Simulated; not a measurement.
The same path of ClH3Si + FH (7 atoms, charge 0, multiplicity 1) was run twice with different band settings. Lost on the way: Si1–H2, F6–H7. Made: Si1–F6, H2–H7.

Level of theory: RKS PBE0-D4/def2-SVP.

Relaxed end points:

```xyz
7
Properties=species:S:1:pos:R:3
Si -0.241 -0.260 -0.036
H -0.543 -0.462 1.402
Cl 1.841 -0.174 -0.265
H -0.820 0.998 -0.568
H -0.696 -1.427 -0.837
F 0.985 2.055 1.590
H 1.636 1.576 1.130
```

```xyz
7
Properties=species:S:1:pos:R:3
Si 0.014 0.452 -0.656
H 0.813 -0.257 3.067
Cl 1.875 -0.230 -1.173
H -0.604 1.115 -1.829
H -0.790 -0.671 -0.119
F 0.178 1.560 0.514
H 0.676 0.338 2.613
```

Common settings: movable images 5; climbing image yes; spring 5.0 eV/Å²; optimiser quadratic models (default); force threshold 0.03 eV/Å; iteration limit 60; end points relaxed.

| run | start path |
| --- | --- |
| 1 | through a guess of the saddle point |
| 2 | straight line |

What does each run give, and how far can it be trusted?

Run 1: converged after 28 iterations, highest image 1.437 eV above the first end. Neighbouring images differ by up to 2.1 eV, so the band resolves the path poorly. A vibrational analysis at the climbing image gives one clearly imaginary mode, 1102i cm⁻¹: a first-order saddle point.
Run 2: converged after 33 iterations, highest image 1.438 eV above the first end. Neighbouring images differ by up to 2.1 eV, so the band resolves the path poorly. Another band between the same ends (5 images) ends at a top of the same energy, where a vibrational analysis finds 1 clearly imaginary mode.
The orbitals stay closed-shell, which can raise the energy where a bond breaks towards radicals; this wasn't checked here.

Wall-clock times: PBE0-D4/def2-SVP relaxation (2 runs, 7 atoms), 36 to 41 s each; PBE0-D4/def2-SVP vibrational analysis, 59 s; PBE0-D4/def2-SVP path search (2 runs, 7 atoms), 4.4 to 5.2 min each. They ran on one thread of Arm Neoverse V1. Launch command: `dft run input.yaml --threads 1 --pin off --max-ram 2048MiB --backend cpu --events-out ev --progress --plain --runs-dir out`. This isn't a like-for-like benchmark. The hosts were shared, so the times are rough. The program was a development build.
